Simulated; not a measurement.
## Worked example: C4H7F + SiH2(OH)(SiH3) → C4H8O + SiH2(SiH3)F

Species: C4H7F `FC1CCC1`, singlet; SiH2(OH)(SiH3) (disilanol), singlet; C4H8O (cyclobutanol) `OC1CCC1`, singlet; SiH2(SiH3)F, singlet. The partners trade F for OH: C–F and Si–OH bonds give way to C–OH and Si–F.

Shapes, held fixed at every level: PBE0-D4/def2-TZVP. Flexible molecules stand in one conformer, not always the lowest. Programs: an electronic-structure code. The zero-point and thermal change to 298 K, harmonic and unscaled (PBE0-D4/def2-TZVP), is +1.8 kJ/mol.

At CCSD(T)/CBS estimate; 1 Eh = 2625.50 kJ/mol:

```
       species  energy (Eh)
         C4H7F  -256.187082
SiH2(OH)(SiH3)  -656.967893
         C4H8O  -232.168278
   SiH2(SiH3)F  -681.000670
```

Work out ΔH(298 K) of the reaction at this level.


1. Products less reactants: (-232.168278) + (-681.000670) − [(-256.187082) + (-656.967893)] = -0.013973 Eh = -36.7 kJ/mol.
2. With the thermal change: -36.7 + (+1.8) = -34.9 kJ/mol.

Other levels give -37.4 (MP2/def2-SVP) to -28.8 kJ/mol (PBE-D4/def2-TZVPP). No measured value is set beside it here. The CBS estimate extrapolates MP2 from def2-TZVPP and def2-QZVPP and adds CCSD(T) − MP2 in the triple-zeta set, cores frozen.

Run times: 28 of the runs behind this (inputs of 8 to 13 atoms) took 1.1 s to 2.2 min of wall time each (median 3.7 s), on 2 to 4 threads of AMD EPYC 7R13 or Arm Neoverse V2 (where recorded). Some hosts were shared, and the program was a development build.
